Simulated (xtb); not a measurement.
**C2H7NO (SMILES COCN): levels of theory compared**

We compute a comparison of 3 runs (GFN-FF, GFN2-xTB, GFN1-xTB) of C2H7NO. 

The results are computed with xtb 6.7.1.

1 further run of the same task is left out (it didn't finish).

## (1) The structure to begin with

C2H7NO has 11 atoms, charge 0, and is taken as a singlet. SMILES: `COCN`. The shape was relaxed beforehand at GFN2-xTB. This is a higher conformer, about 22 kJ/mol above the lowest found by a separate search.

Bond lengths: C1–O2 1.406 Å, O2–C3 1.417 Å, C3–N4 1.435 Å, C1–H5 1.097 Å, C1–H6 1.088 Å, C1–H7 1.097 Å, C3–H8 1.094 Å, C3–H9 1.101 Å, N4–H10 1.014 Å, N4–H11 1.014 Å. Some angles: C1–O2–C3 114.5°, O2–C3–N4 116.2°, O2–C1–H5 112.1°, O2–C1–H6 106.5°, O2–C1–H7 111.0°, O2–C3–H8 104.7°, O2–C3–H9 109.8°, N4–C3–H8 108.4°, N4–C3–H9 108.1°, C3–N4–H10 110.6°.

## (2) Energy and gradient at GFN-FF (run 1)

input.inp reads:

```
$chrg 0
$spin 0
$end
```

struc.xyz reads:

```xyz
11

C     -0.53548     1.35611    -0.01417
O     -0.76220     0.13703     0.64891
C      0.33132    -0.76317     0.61370
N      0.57669    -1.41302    -0.64162
H     -0.43487     1.22429    -1.09860
H     -1.40305     1.98167     0.18582
H      0.36727     1.84949     0.36718
H      0.08602    -1.52777     1.35619
H      1.25312    -0.24270     0.91511
H     -0.24924    -1.91209    -0.95182
H      0.83582    -0.74663    -1.36029
```

Started as:

```console
$ xtb struc.xyz -I input.inp --gff --grad > xtb.out 2> xtb.err
```

The log of the run:

```text
* xtb version 6.7.1
[...]
         ::                     SUMMARY                     ::
         :::::::::::::::::::::::::::::::::::::::::::::::::::::
         :: total energy              -1.534114047332 Eh    ::
         :: gradient norm              0.015077038959 Eh/a0 ::
         ::.................................................::
         :: bond energy               -1.548673246455 Eh    ::
         :: angle energy               0.006747556257 Eh    ::
         :: torsion energy             0.000001718348 Eh    ::
         :: repulsion energy           0.077781241300 Eh    ::
         :: electrostat energy        -0.065192864395 Eh    ::
         :: dispersion energy         -0.003645975929 Eh    ::
         :: HB energy                  0.000000000000 Eh    ::
         :: XB energy                  0.000000000000 Eh    ::
         :: bonded atm energy         -0.001132476458 Eh    ::
         :: external energy            0.000000000000 Eh    ::
         :: add. restraining           0.000000000000 Eh    ::
         :: total charge              -0.000000000000 e     ::
[...]
molecular dipole:
                 x           y           z       tot (Debye)
 q only:        0.262       0.303      -0.378       1.401
           -------------------------------------------------
          | TOTAL ENERGY               -1.534114047332 Eh   |
          | GRADIENT NORM               0.015077038959 Eh/α |
           -------------------------------------------------
########################################################################
[WARNING] Runtime exception occurred
-1- gfnff_setup: Could not read topology file.
########################################################################
[...]
```

Standard error:

```text
normal termination of xtb
```

Wall time 0.014 s (1 thread of Arm Neoverse V1, shared host).

## (3) Energy and gradient at GFN2-xTB (run 2)

geom.xyz reads:

```xyz
11
C2H7NO
C     -0.535480     1.356110    -0.014170
O     -0.762200     0.137030     0.648910
C      0.331320    -0.763170     0.613700
N      0.576690    -1.413020    -0.641620
H     -0.434870     1.224290    -1.098600
H     -1.403050     1.981670     0.185820
H      0.367270     1.849490     0.367180
H      0.086020    -1.527770     1.356190
H      1.253120    -0.242700     0.915110
H     -0.249240    -1.912090    -0.951820
H      0.835820    -0.746630    -1.360290
```

Started as:

```console
$ xtb geom.xyz --grad -c 0 --gfn2 --json | tee out.txt
```

The log of the run:

```text
* xtb version 6.7.1
[...]
          :  # basis functions                  23          :
[...]
          :  # electrons                        26          :
[...]
          :  Hamiltonian                  GFN2-xTB          :
[...]
          :  net charge                          0          :
          :  unpaired electrons                  0          :
[...]
   *** convergence criteria satisfied after 9 iterations ***
[...]
         ::                     SUMMARY                     ::
         :::::::::::::::::::::::::::::::::::::::::::::::::::::
         :: total energy             -14.815673759074 Eh    ::
         :: gradient norm              0.000418005930 Eh/a0 ::
         :: HOMO-LUMO gap             11.580282710381 eV    ::
         ::.................................................::
         :: SCC energy               -14.960375040596 Eh    ::
         :: -> isotropic ES            0.030404076437 Eh    ::
         :: -> anisotropic ES          0.003154480517 Eh    ::
         :: -> anisotropic XC          0.005936792540 Eh    ::
         :: -> dispersion             -0.004410346549 Eh    ::
         :: repulsion energy           0.144701281521 Eh    ::
         :: add. restraining           0.000000000000 Eh    ::
         :: total charge               0.000000000000 e     ::
         :::::::::::::::::::::::::::::::::::::::::::::::::::::
[...]
        13        2.0000           -0.3870588             -10.5324 (HOMO)
        14                          0.0385088               1.0479 (LUMO)
[...]
     #   Z          covCN         q      C6AA      α(0)
     1   6          3.645     0.047    20.110     6.445
     2   8          1.700    -0.336    19.631     5.982
     3   6          3.628     0.152    18.518     6.198
     4   7          2.628    -0.350    29.018     8.000
     5   1          0.924     0.024     2.669     2.555
     6   1          0.925     0.056     2.242     2.342
     7   1          0.924     0.027     2.627     2.535
     8   1          0.924     0.052     2.293     2.368
     9   1          0.923     0.024     2.667     2.554
    10   1          0.860     0.154     1.372     1.835
    11   1          0.860     0.148     1.416     1.864
[...]
          | TOTAL ENERGY              -14.815673759074 Eh   |
          | GRADIENT NORM               0.000418005930 Eh/α |
          | HOMO-LUMO GAP              11.580282710381 eV   |
           -------------------------------------------------
[...]
```

Standard error:

```text
normal termination of xtb
```

It took 0.022 s on 1 thread of Arm Neoverse V1, shared host.

## (4) Energy and forces at GFN1-xTB (run 3)

.CHRG reads:

```
0
```

.UHF reads:

```
0
```

coord reads:

```
$coord
     -1.011910545215      2.562676494866     -0.026777419186  c
     -1.440349252190      0.258949170857      1.226262179531  o
      0.626104059611     -1.442182286531      1.159724922683  c
      1.089786158810     -2.670220808619     -1.212486076082  n
     -0.821785199816      2.313572797118     -2.076053120514  h
     -2.651380239156      3.744813569387      0.351148908478  h
      0.694039713791      3.495029570234      0.693869638440  h
      0.162554241240     -2.887066881420      2.562827672956  h
      2.368053601291     -0.458636530447      1.729307273906  h
     -0.470995339302     -3.613326425636     -1.798679119941  h
      1.579470889485     -1.410926216429     -2.570575550067  h
$end
```

Started as:

```console
$ xtb coord --grad --gfn1 --json > out.txt 2> xtb.err
```

The log of the run:

```text
* xtb version 6.7.1
[...]
          :  # basis functions                  30          :
[...]
          :  # electrons                        26          :
[...]
          :  Hamiltonian                  GFN1-xTB          :
[...]
          :  net charge                          0          :
          :  unpaired electrons                  0          :
[...]
   *** convergence criteria satisfied after 10 iterations ***
[...]
         ::                     SUMMARY                     ::
         :::::::::::::::::::::::::::::::::::::::::::::::::::::
         :: total energy             -15.907244450577 Eh    ::
         :: gradient norm              0.016521374533 Eh/a0 ::
         :: HOMO-LUMO gap              7.612350276893 eV    ::
         ::.................................................::
         :: SCC energy               -16.047816813448 Eh    ::
         :: -> electrostatic           0.057887459409 Eh    ::
         :: repulsion energy           0.143267859005 Eh    ::
         :: dispersion energy         -0.002695496134 Eh    ::
         :: halogen bond corr.         0.000000000000 Eh    ::
         :: add. restraining           0.000000000000 Eh    ::
         :: total charge               0.000000000000 e     ::
         :::::::::::::::::::::::::::::::::::::::::::::::::::::
[...]
        13        2.0000           -0.4164906             -11.3333 (HOMO)
        14                         -0.1367419              -3.7209 (LUMO)
[...]
     #   Z sym  total        # sym  WBO       # sym  WBO       # sym  WBO
 ---------------------------------------------------------------------------
     1   6      3.926 --     6      0.983     5      0.981     7      0.980
                             2      0.958
     2   8      2.016 --     1      0.958     3      0.931
     3   6      3.912 --     4      1.007     8      0.975     9      0.973
                             2      0.931
     4   7      2.973 --     3      1.007    11      0.952    10      0.950
     5   1      1.015 --     1      0.981
     6   1      1.018 --     1      0.983
     7   1      1.011 --     1      0.980
     8   1      1.020 --     3      0.975
     9   1      1.012 --     3      0.973
    10   1      0.968 --     4      0.950
    11   1      0.970 --     4      0.952
[...]
          | TOTAL ENERGY              -15.907244450577 Eh   |
          | GRADIENT NORM               0.016521374533 Eh/α |
          | HOMO-LUMO GAP               7.612350276893 eV   |
           -------------------------------------------------
[...]
```

Standard error:

```text
normal termination of xtb
```

Wall time 0.026 s (1 thread of Arm Neoverse V1, shared host).

## (5) Overview of the runs

```csv
run,level,energy (Eh),dipole moment (D),dispersion energy (kJ/mol),largest force (eV/Å),wall time
1,GFN-FF,-1.534114,1.40,-9.57,0.309,0.014 s
2,GFN2-xTB,-14.815674,1.69,-11.58,0.013,0.022 s
3,GFN1-xTB,-15.907244,2.15,-7.08,0.529,0.026 s
```

## (6) Results

| quantity | value |
| --- | --- |
| run 3: total energy | -15.90724 Eh |
| run 3: dipole moment | 2.15 D |
| run 3: HOMO energy | -11.33 eV |
| run 3: LUMO energy | -3.72 eV |
| run 3: HOMO–LUMO gap | 7.61 eV |
| run 3: dispersion energy | -7.08 kJ/mol |
| run 3: largest force on an atom | 0.529 eV/Å |

**Reading.** The dipole moment (its size) runs from 1.40 D (GFN-FF) to 2.15 D (GFN1-xTB). Force-field and semi-empirical energies have zeros of their own, so their totals don't compare. All runs together took 0.062 s, the longest 0.026 s.
